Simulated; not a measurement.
The gradient vanishes at this geometry of [hydrogen isocyanide]+ (point group C∞v).

```xyz
3

C      1.0851     0.1722     0.0667
N     -0.0387    -0.0062    -0.0024
H     -1.0463    -0.1660    -0.0642
```
Charge +1, spin multiplicity 2.

Minimum or saddle, according to frozen-core CCSD(T)/def2-TZVP, unrestricted?

Minimum. Harmonic wavenumbers (cm⁻¹): 605, 605, 2285, 3548. <S²> of the reference determinant is 1.06 against 0.75 for a pure state, so the reference is spin-contaminated; coupled cluster usually removes much of this, but not all. The T1 diagnostic is 0.056, a warning sign for a single-reference method.
